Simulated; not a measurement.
Saddle point of C6H13, doublet (C₂H₅ ([CH2][CH3]) + C₄H₈ (C=C(C)C) → C₆H₁₃ ([CH3][CH2][CH2][C]([CH3])[CH3]); bonds formed: C1–C5), PBE0-D4/def2-TZVP structure:

```xyz
19
angstrom
C -0.6368 1.1528 -0.1397
C -0.8770 -0.0442 -0.7234
C -1.9267 -0.9708 -0.2063
C -0.0453 -0.5534 -1.8535
C 0.8535 0.8698 1.6258
C 1.9764 0.0657 1.0801
H -1.3333 1.5625 0.5823
H 0.0583 1.8520 -0.5907
H -1.4799 -1.8933 0.1860
H -2.6124 -1.2777 -1.0042
H -2.5136 -0.5139 0.5920
H 0.7059 0.1738 -2.1649
H -0.6698 -0.7935 -2.7221
H 0.4717 -1.4823 -1.5827
H 1.0125 1.9284 1.8046
H 0.1635 0.3879 2.3101
H 1.6338 -0.9102 0.7261
H 2.4682 0.5708 0.2439
H 2.7512 -0.1245 1.8366
```

Energies are electronic, without zero-point energy. Barriers and step energies count from the start structure reached by relaxing down the imaginary mode; all methods use the PBE0-D4 structures, on which another method's saddle can fall below an end. Basis: def2-TZVPP, with def2-QZVPP for the basis limit; cores frozen in the correlated methods; orbitals are unrestricted. B3LYP uses VWN-RPA correlation. Extrapolation: Hartree–Fock as exp(−7.88 √X), correlation as X^−2.97.

```tsv
method	barrier (kcal/mol)	step energy (kcal/mol)
SPW92	-1.08	-33.02
PBE-D4	?	-24.73
BLYP-D4	3.63	-19.47
r2SCAN-D4	4.60	-24.28
B97M-V	6.47	-23.32
PBE0-D4	5.39	-26.74
B3LYP-D4	?	-21.44
r2SCAN0-D4	5.87	-26.03
BHLYP-D4	8.18	-23.04
CAM-B3LYP-D4	7.48	-23.39
wB97X-V	7.43	-26.13
wB97M-V	7.71	-23.92
B2PLYP	8.18	-21.14
PBE-QIDH	8.04	-27.16
RPA on PBE	8.16	-22.11
HF	?	-17.08
MP2	13.83	-23.86
CCSD	8.92	-22.74
CCSD(T)	7.78	-22.70
```

Problem. Fill in the withheld barriers. (Judge from chemistry; the value comes from the calculation.)

Solution. The calculation gives: HF 12.49; PBE-D4 3.00; B3LYP-D4 5.80 kcal/mol. Each is the energy of the saddle less that of the start structure, by the same method.

For comparison, the barrier by CCSD(T) at an estimated basis limit (MP2 extrapolated from triple and quadruple zeta, plus CCSD(T) − MP2 in triple zeta) is 8.01 kcal/mol.

T1 diagnostic: at most 0.024. ⟨S²⟩ of the unrestricted Hartree–Fock references: 0.76 to 0.97 (a pure state has 0.75). The unrestricted reference is spin-contaminated, which hurts MP2 most.

Labels in which every atom is bracketed show which atoms are joined, not bond orders.

For scale, one of the runs: CCSD(T)/def2-TZVPP, 368 basis functions (an equivalent command: `dft run in.yaml --threads 2 --backend cuda`). The run took 3.7 min on 2 CPU threads and a share of one NVIDIA H100 (shared host), with 2.3 GiB of host memory at its peak.
